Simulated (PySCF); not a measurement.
Calibrating a computed proton affinity (−ΔH)

Level of theory: ωB97X-D3(BJ)/def2-TZVP single points in PySCF, grid level 2; every species was optimised with PBE0-D3(BJ)/def2-SVP. Thermal corrections: PBE0-D3(BJ)/def2-SVP frequencies, unscaled, ideal gas at 298.15 K and 1 bar, quasi-RRHO entropy.

```json
{"molecule": "`Cl` (HCl)", "computed / kJ/mol": "568", "measured / kJ/mol": "557"}
{"molecule": "trifluoroacetaldehyde, `O=CC(F)(F)F` (C2HF3O)", "computed / kJ/mol": "675", "measured / kJ/mol": "686"}
{"molecule": "1,1,1,3,3,3-hexafluoro-2-propanol, `OC(C(F)(F)F)C(F)(F)F` (C3H2F6O)", "computed / kJ/mol": "675", "measured / kJ/mol": "687"}
{"molecule": "2,2,2-trifluoroethanol, `OCC(F)(F)F` (C2H3F3O)", "computed / kJ/mol": "709", "measured / kJ/mol": "700"}
{"molecule": "`O=C(O)C(F)(F)F` (C2HF3O2)", "computed / kJ/mol": "717", "measured / kJ/mol": "?"}
{"molecule": "1,1,1-trifluoroacetone, `CC(=O)C(F)(F)F` (C3H3F3O)", "computed / kJ/mol": "739", "measured / kJ/mol": "724"}
{"molecule": "2,2,2-trifluoroethyl formate, `O=COCC(F)(F)F` (C3H3F3O2)", "computed / kJ/mol": "758", "measured / kJ/mol": "746"}
```

Fit a straight line to the complete rows and predict the measured value of trifluoroacetic acid, `O=C(O)C(F)(F)F` (C2HF3O2).

measured = 19.9 + 0.9652·computed (6 points, rms 11 kJ/mol, correlation 0.984). At 717 this gives 712 kJ/mol; the measured value is 712 kJ/mol, so the fit is off by 0.

Measured values: NIST Chemistry WebBook, evaluated or the median of agreeing entries.

(trifluoroacetic acid) Structures, frequencies and single points took 8 min of wall time on 1 thread of Arm Neoverse V2 (shared host), launched as `OMP_NUM_THREADS=1 python redox_run.py task.json out`.
